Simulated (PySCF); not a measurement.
An unknown gives this computed stick spectrum. Method: PySCF, TDDFT CAM-B3LYP/def2-SVPD, vertical, gas phase, core orbitals frozen in the response. Geometries: GFN2-xTB, one conformer each.

| state | E (eV) | f |
| --- | --- | --- |
| S1 | 4.91 | 0.0001 |
| S2 | 6.14 | 0.025 |
| S3 | 6.53 | 0.041 |
| S4 | 6.84 | 0.033 |
| S5 | 7.24 | 0.0080 |
| S6 | 7.66 | 0.036 |
| S7 | 7.90 | 0.030 |
| S8 | 8.00 | 0.045 |

Triplets computed (Tamm–Dancoff): 4.50, 5.54, 6.30 eV.

Problem. Which candidate is it?
A. `SC1CCCC1`
B. `C=CC(C)C`
C. `CCC[C@H]1SC1`
D. `C=CC(=C)C`

Solution. C. Its S1, at 4.91 eV, is the lowest among the candidates; the nearest of the others has S1 at 5.59 eV. S1 is HOMO→LUMO (81%). Löwdin shares by element: HOMO sulfur 75%, carbon 17% or more; LUMO sulfur 54%, carbon 23% or more, hydrogen 6% or more (atoms not listed hold the other 17%). At the same level the other candidates give, for their lowest levels:
- `SC1CCCC1`: 5.59 eV (f 0.006); 6.14 eV (f 0.031); 6.82 eV (f 0.010); 7.41 eV (f 0.012); 7.59 eV (f 0.029); T1 5.15 eV; HOMO -8.05, LUMO 1.06 eV
- `C=CC(C)C`: 7.39 eV (f 0.063); 7.56 eV (f 0.469); 7.80 eV (f 0.000); 8.05 eV (f 0.002); 8.14 eV (f 0.000); T1 4.53 eV; HOMO -8.78, LUMO 1.51 eV
- `C=CC(=C)C`: 5.93 eV (f 0.634); 6.64 eV (f 0.001); 7.31 eV (f 0.015); 7.33 eV (f 0.025); 7.40 eV (f 0.021); T1 3.31 eV; HOMO -7.99, LUMO 0.32 eV

Shape of the structure used: `[CH3:1][CH2:2][CH2:3][C@@H:4]1[CH2:5][S:6]1`: C1–C2–C3–C4 -179°, C2–C3–C4–C5 154°.

Run times: 4 timed runs behind this (TDDFT CAM-B3LYP/def2-SVPD; inputs of 13 to 16 atoms) took 17 to 86 s of wall time each, on one thread (processor not recorded).
